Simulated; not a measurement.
Pulling on the Li1–H2 bond in LiH (multiplicity 1 held). Energies count from the point at 1.591 Å.


Restricted levels (R-, RO-) in cc, def2 and unpolarised 6-31G sets keep to the state of the molecule at rest. Unrestricted levels (U-) break spin symmetry where that is lower. Full CI gives the lowest state of the spin. With two correlated electrons CCSD equals full CI. Levels need not reach the same state.

Correlated levels freeze the cores.

Run with Gaussian orbitals.

Energies in kJ/mol.

```json
[
 {"R (Å)": "1.273", "U-HF/cc-pVDZ": "56", "R-MP2/cc-pVDZ": "54", "R-CCSD/cc-pVDZ": "54", "R-CCSD(T)/cc-pVDZ": "54", "FCI/cc-pVDZ": "54"},
 {"R (Å)": "1.432", "U-HF/cc-pVDZ": "13", "R-MP2/cc-pVDZ": "13", "R-CCSD/cc-pVDZ": "13", "R-CCSD(T)/cc-pVDZ": "13", "FCI/cc-pVDZ": "13"},
 {"R (Å)": "1.591", "U-HF/cc-pVDZ": "0", "R-MP2/cc-pVDZ": "0", "R-CCSD/cc-pVDZ": "0", "R-CCSD(T)/cc-pVDZ": "0", "FCI/cc-pVDZ": "0"},
 {"R (Å)": "1.750", "U-HF/cc-pVDZ": "4", "R-MP2/cc-pVDZ": "5", "R-CCSD/cc-pVDZ": "4", "R-CCSD(T)/cc-pVDZ": "4", "FCI/cc-pVDZ": "4"},
 {"R (Å)": "1.909", "U-HF/cc-pVDZ": "19", "R-MP2/cc-pVDZ": "19", "R-CCSD/cc-pVDZ": "18", "R-CCSD(T)/cc-pVDZ": "18", "FCI/cc-pVDZ": "18"},
 {"R (Å)": "2.147", "U-HF/cc-pVDZ": "51", "R-MP2/cc-pVDZ": "51", "R-CCSD/cc-pVDZ": "47", "R-CCSD(T)/cc-pVDZ": "47", "FCI/cc-pVDZ": "47"},
 {"R (Å)": "2.386", "U-HF/cc-pVDZ": "85", "R-MP2/cc-pVDZ": "87", "R-CCSD/cc-pVDZ": "80", "R-CCSD(T)/cc-pVDZ": "80", "FCI/cc-pVDZ": "80"},
 {"R (Å)": "2.784", "U-HF/cc-pVDZ": "114", "R-MP2/cc-pVDZ": "147", "R-CCSD/cc-pVDZ": "131", "R-CCSD(T)/cc-pVDZ": "131", "FCI/cc-pVDZ": "131"},
 {"R (Å)": "3.181", "U-HF/cc-pVDZ": "127", "R-MP2/cc-pVDZ": "200", "R-CCSD/cc-pVDZ": "169", "R-CCSD(T)/cc-pVDZ": "169", "FCI/cc-pVDZ": "169"},
 {"R (Å)": "3.659", "U-HF/cc-pVDZ": "133", "R-MP2/cc-pVDZ": "252", "R-CCSD/cc-pVDZ": "197", "R-CCSD(T)/cc-pVDZ": "197", "FCI/cc-pVDZ": "197"},
 {"R (Å)": "4.295", "U-HF/cc-pVDZ": "136", "R-MP2/cc-pVDZ": "300", "R-CCSD/cc-pVDZ": "211", "R-CCSD(T)/cc-pVDZ": "211", "FCI/cc-pVDZ": "211"},
 {"R (Å)": "5.090", "U-HF/cc-pVDZ": "136", "R-MP2/cc-pVDZ": "328", "R-CCSD/cc-pVDZ": "216", "R-CCSD(T)/cc-pVDZ": "216", "FCI/cc-pVDZ": "216"},
 {"R (Å)": "6.363", "U-HF/cc-pVDZ": "136", "R-MP2/cc-pVDZ": "310", "R-CCSD/cc-pVDZ": "217", "R-CCSD(T)/cc-pVDZ": "217", "FCI/cc-pVDZ": "217"}
]
```

Doubts at one or more of the structures used: a spin-contaminated determinant (U-HF/cc-pVDZ); a restricted determinant that unrestricted orbitals would lower (R-MP2/cc-pVDZ, R-CCSD/cc-pVDZ, R-CCSD(T)/cc-pVDZ); T1 above 0.05 (R-CCSD/cc-pVDZ, R-CCSD(T)/cc-pVDZ); other coupled-cluster roots lie near (R-CCSD/cc-pVDZ, R-CCSD(T)/cc-pVDZ).
